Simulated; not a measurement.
We consider rutile SnO₂, described by PBE (plane waves, PAW).

A relaxed, unreconstructed slab of the (110) face has 24 atoms, two equal faces of 22.105 Å² each and an energy of -57269.3639 eV. A bulk cell of 12 atoms with the same orientation and in-plane k mesh has -28636.0050 eV. Energies are extrapolated to zero smearing.

Run with plane-wave cutoff 500 eV, 8×4×1 k mesh (along the axes of the cell as run), gaussian smearing 0.02 eV, scalar-relativistic PAW data made under PBE.

Worked out: γ = (E_slab − N E_bulk per atom)/2A = [-57269.3639 − 24 × (-28636.0050/12)]/(2 × 22.105) = 0.0599 eV/Å². With 16.022 J/m² per eV/Å² this is 0.96 J/m², or 1.32 eV per surface cell and face.
